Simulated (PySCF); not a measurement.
## Excitation energies in several basis sets

Species: butylamine, C4H11N.
SMILES: `CCCCN`

TDDFT with PBE0 (PySCF), vertical singlets, core orbitals frozen in the response, spherical d and f functions. Isolated species at its PBE0-D3(BJ)/def2-SVP geometry (one conformer only).

```csv
basis,functions,diffuse,S1 (eV),S2 (eV),S3 (eV),S4 (eV),S5 (eV),LUMO (eV),α (au)
6-31G*,92,no,7.46,8.41,8.71,9.39,9.48,2.73,50.9
6-31+G*,112,yes,5.78,6.64,6.84,7.04,7.40,0.38,56.8
def2-SVP,125,no,6.83,7.64,7.88,8.42,8.68,1.87,52.8
def2-SVPD,188,yes,6.30,7.02,7.19,7.71,7.90,0.82,61.4
aug-cc-pVDZ,214,yes,5.58,6.27,6.28,6.51,6.89,-0.07,63.3
def2-TZVP,221,no,6.43,7.24,7.57,8.06,8.25,1.15,59.4
def2-TZVPD,284,yes,5.91,6.64,6.73,7.23,7.41,0.38,62.9
```

Problem. How much do these states and the polarisability depend on the basis?

Solution. States are compared by their number. Against the largest diffuse basis here (def2-TZVPD, itself not a converged limit), sets without diffuse functions differ by up to 1.55 eV in S1 and 2.08 eV in S5; the smaller diffuse sets differ by up to 0.39 and 0.51 eV. State by state, the largest deviation of a set without diffuse functions is S1 1.55, S2 1.77, S3 1.98, S4 2.16, S5 2.08 eV. The same number needn't mean the same state in each row. Against def2-TZVPD the polarisability deviates by -19% in 6-31G*, -10% in 6-31+G*, -16% in def2-SVP, -2% in def2-SVPD, +1% in aug-cc-pVDZ, -6% in def2-TZVP. A single + in a Pople set puts diffuse functions on heavy atoms only.

Wall time of the runs with 16 atoms in the input: TDDFT PBE0/6-31G*, 7.2 s; TDDFT PBE0/6-31+G*, 8.2 s; TDDFT PBE0/def2-SVP, 9.7 s; TDDFT PBE0/aug-cc-pVDZ, 19 s; TDDFT PBE0/def2-TZVP, 21 s; TDDFT PBE0/def2-TZVPD, 30 s; TDDFT PBE0/def2-SVPD, 41 s. They ran on one thread of Arm Neoverse V1 or Intel Xeon 6975P-C. This isn't a like-for-like benchmark. The hosts were shared with other jobs.
